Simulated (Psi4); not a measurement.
# BH2SCl (SMILES SBCl): HF/aug-cc-pCVDZ (density fitting)

Aim: the electrostatic solvation energy at fixed shape (ddPCM, n-heptane) of BH2SCl at HF/aug-cc-pCVDZ (density fitting), from 2 runs. 

The results are computed with Psi4 1.11.

2 further runs of the same task are left out: 1 that didn't finish, 1 set aside as unsound or not needed.

**1. The molecule**

The species is BH2SCl (5 atoms), meant as a singlet with charge 0. As SMILES, `SBCl`. The coordinates come from a PBE0-D4/def2-TZVP relaxation. This is one conformer, not always the lowest.

Bond lengths: S1–B2 1.779 Å, B2–Cl3 1.745 Å, S1–H4 1.343 Å, B2–H5 1.189 Å. Angles: S1–B2–Cl3 118.6°, S1–B2–H5 122.1°, Cl3–B2–H5 119.3°, B2–S1–H4 96.0°.

**2. Energy and one-electron properties at HF/aug-cc-pCVDZ (density fitting)**

bclh2s.json reads:

```json
{
 "schema_name": "qcschema_input",
 "schema_version": 1,
 "molecule": {
  "schema_name": "qcschema_molecule",
  "schema_version": 2,
  "symbols": ["S", "B", "Cl", "H", "H"],
  "geometry": [-2.44625047, -0.01662959, -0.6113264, 0.76137066, -0.41158235, 0.31123789, 1.67939961, -3.28604476, 1.64198303, -2.18754696, 2.35875615, -1.46850617, 2.2873245, 1.21584979, 0.04856596],
  "molecular_charge": 0,
  "molecular_multiplicity": 1,
  "fix_symmetry": "c1",
  "fix_com": true,
  "fix_orientation": true
 },
 "driver": "energy",
 "model": {
  "method": "hf",
  "basis": "aug-cc-pCVDZ"
 },
 "keywords": {
  "reference": "rhf",
  "scf_type": "df",
  "scf_properties": ["MULTIPOLE(3)", "MAYER_INDICES"]
 }
}
```

The run is started by

```sh
$ psi4 --qcschema bclh2s.json -n 1 --memory 1600MB
```

stdout:

```text
[...]
  Running in c1 symmetry.
[...]
  Nuclear repulsion =  115.979431432976767
[...]
  Multiplicity = 1
[...]
  Nalpha       = 20
  Nbeta        = 20
[...]
    Number of basis functions: 117
[...]
   @DF-RHF iter   1:  -882.92220835905414   -3.92864e-01   2.41908e-03 ADIIS/DIIS
[...]
   @DF-RHF iter   8:  -882.95968194218403   -4.60623e-08   5.79835e-07 DIIS
[...]
    Orbital Energies [Eh]
    ---------------------
    Doubly Occupied:
       1A   -104.841512     2A    -91.979237     3A    -10.568693
       4A     -8.983032     5A     -8.035742     6A     -8.033650
       7A     -8.033331     8A     -7.695371     9A     -6.664616
      10A     -6.663633    11A     -6.662314    12A     -1.125179
      13A     -1.003594    14A     -0.690338    15A     -0.610562
      16A     -0.542791    17A     -0.498591    18A     -0.496616
      19A     -0.441315    20A     -0.405747
[...]
  @DF-RHF Final Energy:  -882.95968194218403
   => Energetics <=
    Nuclear Repulsion Energy =            115.9794314329767673
    One-Electron Energy =               -1449.9265761629053486
    Two-Electron Energy =                 450.9874627877445619
    Total Energy =                       -882.9596819421840337
[...]
 Multipole Moments:
 ------------------------------------------------------------------------------------
     Multipole            Electronic (a.u.)      Nuclear  (a.u.)        Total (a.u.)
 ------------------------------------------------------------------------------------
 L = 1.  Multiply by 2.5417464519 to convert [e a0] to [Debye]
 Dipole X            :          6.6814354           -6.6835833           -0.0021479
 Dipole Y            :         55.2726556          -54.6121402            0.6605154
 Dipole Z            :        -18.5246028           18.2687383           -0.2558644
 Magnitude           :                                                    0.7083444
[...]
```

The result, in JSON:

```text
{
 "driver": "energy",
 "model": {
  "method": "hf",
  "basis": "aug-cc-pCVDZ"
 },
 "success": true,
 "return_result": -882.959681942184,
 "properties": {
  "calcinfo_nbasis": 117,
  "calcinfo_nmo": 117,
  "calcinfo_nalpha": 20,
  "calcinfo_nbeta": 20,
  "calcinfo_natom": 5,
  "nuclear_repulsion_energy": 115.97943143297677,
  "return_energy": -882.959681942184,
  "scf_one_electron_energy": -1449.9265761629053,
  "scf_two_electron_energy": 450.98746278774456,
  "scf_dipole_moment": [-0.002147942122341817, 0.6605154056426983, -0.2558644027442085],
  "scf_total_energy": -882.959681942184,
  "scf_iterations": 8
 }
}
```

Wall time 3.6 s (1 thread of Intel Xeon Platinum 8259CL at 2.50GHz (Skylake/Cascade Lake), shared host); peak memory 0.3 GiB.

**3. The charge distribution at HF/aug-cc-pCVDZ (density fitting, ddPCM n-heptane)**

job.inp reads:

```
memory 1600 MB

molecule mol {
  0 1
  S     -2.44625047    -0.01662959    -0.61132640
  B      0.76137066    -0.41158235     0.31123789
  Cl     1.67939961    -3.28604476     1.64198303
  H     -2.18754696     2.35875615    -1.46850617
  H      2.28732450     1.21584979     0.04856596
  units au
  symmetry c1
  no_reorient
  no_com
}

set globals {
  reference rhf
  scf_type df
  maxiter 150
  level_shift 0.3
  level_shift_cutoff 1e-09
  d_convergence 1e-06
  ddx true
  ddx_model pcm
  ddx_solvent heptane
  ddx_radii_set uff
}

result, w = energy("hf/aug-cc-pCVDZ", return_wfn=True)
oeprop(w, "MULTIPOLE(3)", "MAYER_INDICES")
```

The run is started by

```sh
$ psi4 -i job.inp -o job.out -n 1
```

job.out:

```text
[...]
  Running in c1 symmetry.
[...]
  Nuclear repulsion =  115.979431432976767
[...]
  Multiplicity = 1
[...]
  Nalpha       = 20
  Nbeta        = 20
[...]
    Number of basis functions: 117
[...]
   @DF-RHF iter   1:  -882.92358327091176   -3.93660e-01   2.40360e-03 DIIS/ADIIS/SHIFT
[...]
   @DF-RHF iter  10:  -882.96073456604631   -1.72274e-07   9.18075e-07 DIIS/SHIFT
[...]
    Orbital Energies [Eh]
    ---------------------
    Doubly Occupied:
       1A   -104.842498     2A    -91.977604     3A    -10.569733
       4A     -8.981449     5A     -8.036785     6A     -8.034700
       7A     -8.034389     8A     -7.694514     9A     -6.663045
      10A     -6.662084    11A     -6.660775    12A     -1.126177
      13A     -1.002118    14A     -0.689579    15A     -0.609069
      16A     -0.542547    17A     -0.499588    18A     -0.496167
      19A     -0.441525    20A     -0.405108
[...]
  @DF-RHF Final Energy:  -882.96073456604631
   => Energetics <=
    Nuclear Repulsion Energy =            115.9794314329767673
    One-Electron Energy =               -1449.9430247406814942
    Two-Electron Energy =                 451.0039942163296018
    DD Solvation Energy =                 -0.0011354746711237
    Total Energy =                       -882.9607345660463125
[...]
 Multipole Moments:
 ------------------------------------------------------------------------------------
     Multipole            Electronic (a.u.)      Nuclear  (a.u.)        Total (a.u.)
 ------------------------------------------------------------------------------------
 L = 1.  Multiply by 2.5417464519 to convert [e a0] to [Debye]
 Dipole X            :          6.6862216           -6.6835833            0.0026382
 Dipole Y            :         55.3415450          -54.6121402            0.7294049
 Dipole Z            :        -18.5500898           18.2687383           -0.2813514
 Magnitude           :                                                    0.7817909
 L = 2.  Multiply by 1.3450342976 to convert [e a0^2] to [Debye ang]
 Quadrupole XX       :       -182.1788236          156.6084151          -25.5704085
 Quadrupole XY       :         96.6928809          -97.1106971           -0.4178162
[...]
```

Wall time 22 s (1 thread of Intel Xeon Platinum 8259CL at 2.50GHz (Skylake/Cascade Lake), shared host); peak memory 0.31 GiB.

**4. Results**

Level: HF/aug-cc-pCVDZ (density fitting).

| quantity | value |
| --- | --- |
| gas phase: total energy | -882.95968 Eh |
| gas phase: dipole moment | 1.80 D |
| gas phase: HOMO energy | -11.04 eV |
| gas phase: LUMO energy | 0.99 eV |
| gas phase: HOMO–LUMO gap | 12.03 eV |
| ddPCM, n-heptane: total energy | -882.96073 Eh |
| ddPCM, n-heptane: dipole moment | 1.99 D |
| ddPCM, n-heptane: HOMO energy | -11.02 eV |
| ddPCM, n-heptane: solvent term in the energy | -3.0 kJ/mol |
| energy change from gas to solvent at fixed shape | -0.029 eV |

What this shows: The solvent model (ddPCM, n-heptane) lowers the energy by 0.03 eV (−0.7 kcal/mol) at the same shape. It holds the electrostatic part alone, without cavity or dispersion terms.
